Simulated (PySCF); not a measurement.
# C3H5FS (SMILES C[C@@H]1S[C@H]1F): M06-2X/def2-TZVP

What is the vertical ionisation energy of C3H5FS at M06-2X/def2-TZVP? Input form: a Python script.

The results are computed with PySCF 2.14.0.

## (1) The system as given

C3H5FS: 10 atoms, total charge 0, spin state singlet. SMILES: `C[C@@H]1S[C@H]1F`. The shape is that of a GFN2-xTB optimisation.

Bond lengths: C1–C2 1.503 Å, C2–S3 1.819 Å, C2–C4 1.480 Å, S3–C4 1.795 Å, C4–F5 1.352 Å, C1–H6 1.089 Å, C1–H7 1.087 Å, C1–H8 1.087 Å, C2–H9 1.086 Å, C4–H10 1.086 Å. Some angles: C1–C2–S3 118.4°, C1–C2–C4 120.5°, S3–C2–C4 65.0°, C2–S3–C4 48.3°, C2–C4–S3 66.7°, C2–C4–F5 118.5°, S3–C4–F5 117.7°, C1–C2–H9 115.4°, S3–C2–H9 112.6°, C4–C2–H9 115.4°.

## (2) A single-point energy at M06-2X/def2-TZVP

The input, calc.py:

```python
# C[C@@H]1S[C@H]1F
from pyscf import gto, dft

mol = gto.M(
    atom='''
C    0.175270   1.182190   0.477080
C   -0.395190  -0.196570   0.298660
S    0.602010  -1.621210   0.830730
C    0.080460  -1.070570  -0.796310
F   -0.824390  -1.827540  -1.456610
H   -0.337440   1.879290  -0.184470
H    1.237380   1.189550   0.244510
H    0.041630   1.515140   1.503550
H   -1.444430  -0.302640   0.557270
H    0.864710  -0.747630  -1.474410
''',
    basis='def2-tzvp',
    spin=0,
    max_memory=1860,
    verbose=3,
)

ks = dft.RKS(mol)
ks.xc = 'm06-2x'
ks.grids.level = 2
ks.conv_tol = 1e-10
ks.kernel()
if not ks.converged:
    ks = ks.newton().run(ks.mo_coeff, ks.mo_occ)

e_final = ks.e_tot
print('E(%s) = %.9f' % ('M06-2X', e_final))
```

Command:

```console
$ OMP_NUM_THREADS=1 python calc.py
```

The log of the run:

```text
converged SCF energy = -615.331975737829
E(M06-2X) = -615.331975738
```

Run time: 66 s. Hardware: 1 thread of Arm Neoverse V1, shared host; peak memory 1.8 GiB.

## (3) The doublet cation, same level

The input, calc.py:

```python
from pyscf import gto, dft

mol = gto.M(
    atom='''
C      0.331212     2.234015     0.901551
C     -0.746801    -0.371463     0.564386
S      1.137634    -3.063643     1.569852
C      0.152047    -2.023084    -1.504808
F     -1.557871    -3.453550    -2.752594
H     -0.637669     3.551343    -0.348598
H      2.338309     2.247924     0.462057
H      0.078669     2.863200     2.841298
H     -2.729577    -0.571907     1.053088
H      1.634065    -1.412816    -2.786231
''',
    unit='bohr',
    spin=1,
    charge=1,
    basis='def2-tzvp',
    max_memory=1860,
    verbose=4,
)

calc0 = dft.UKS(mol)
calc0.xc = 'm06-2x'
calc0.grids.level = 2
calc0.conv_tol = 1e-10
calc0.kernel()
if not calc0.converged:
    calc0 = calc0.newton().run(calc0.mo_coeff, calc0.mo_occ)

e_final = calc0.e_tot
print(f'total energy: {e_final:.8f} hartree')
```

Command:

```console
$ OMP_NUM_THREADS=1 python calc.py
```

The log of the run:

```text
PySCF version 2.14.0

[INPUT] num. atoms = 10
[INPUT] num. electrons = 47
[INPUT] charge = 1
[INPUT] spin (= nelec alpha-beta = 2S) = 1
[INPUT] symmetry False subgroup None
[INPUT] Mole.unit = bohr
[INPUT] Symbol           X                Y                Z      unit          X                Y                Z       unit  Magmom
[INPUT]  1 C      0.175269842383   1.182189826853   0.477080243682 AA    0.331212000000   2.234015000000   0.901551000000 Bohr   0.0
[INPUT]  2 C     -0.395190070292  -0.196569754300   0.298660209362 AA   -0.746801000000  -0.371463000000   0.564386000000 Bohr   0.0
[INPUT]  3 S      0.602009987168  -1.621210057995   0.830729902917 AA    1.137634000000  -3.063643000000   1.569852000000 Bohr   0.0
[INPUT]  4 C      0.080459807389  -1.070569948577  -0.796310100410 AA    0.152047000000  -2.023084000000  -1.504808000000 Bohr   0.0
[INPUT]  5 F     -0.824389830753  -1.827539956773  -1.456610015715 AA   -1.557871000000  -3.453550000000  -2.752594000000 Bohr   0.0
[INPUT]  6 H     -0.337439902910   1.879289783760  -0.184470117372 AA   -0.637669000000   3.551343000000  -0.348598000000 Bohr   0.0
[INPUT]  7 H      1.237379834889   1.189550152680   0.244510034546 AA    2.338309000000   2.247924000000   0.462057000000 Bohr   0.0
[INPUT]  8 H      0.041629842006   1.515140190306   1.503550151033 AA    0.078669000000   2.863200000000   2.841298000000 Bohr   0.0
[INPUT]  9 H     -1.444429943851  -0.302640151166   0.557270170693 AA   -2.729577000000  -0.571907000000   1.053088000000 Bohr   0.0
[INPUT] 10 H      0.864709959162  -0.747630030423  -1.474409949559 AA    1.634065000000  -1.412816000000  -2.786231000000 Bohr   0.0

nuclear repulsion = 227.696418904867
number of shells = 77
number of NR pGTOs = 287
number of NR cGTOs = 191
basis = def2-tzvp
ecp = {}

[... 108 lines left out ...]
converged SCF energy = -614.986071019814  <S^2> = 0.75456216  2S+1 = 2.004557
total energy: -614.98607102 hartree
```

Wall time 2.9 min (1 thread of Arm Neoverse V1, shared host); peak memory 1.8 GiB.

## (4) What came out

At M06-2X/def2-TZVP:

```
                                          quantity          value
                      singlet C3H5FS: total energy  -615.33198 Eh
                     singlet C3H5FS: dipole moment         2.33 D
                       singlet C3H5FS: HOMO energy       -8.22 eV
                       singlet C3H5FS: LUMO energy        0.97 eV
                     singlet C3H5FS: HOMO–LUMO gap        9.18 eV
                      doublet cation: total energy  -614.98607 Eh
doublet cation: HOMO energy (highest over α and β)      -16.25 eV
 doublet cation: LUMO energy (lowest over α and β)      -10.43 eV
                              doublet cation: ⟨S²⟩          0.755
vertical ionisation energy (to the doublet cation)       9.413 eV
```

What this shows: Removing an electron at fixed nuclei costs 9.41 eV (908 kJ/mol). The negative HOMO energy of the first species, 8.22 eV, lies 1.20 eV below that difference.
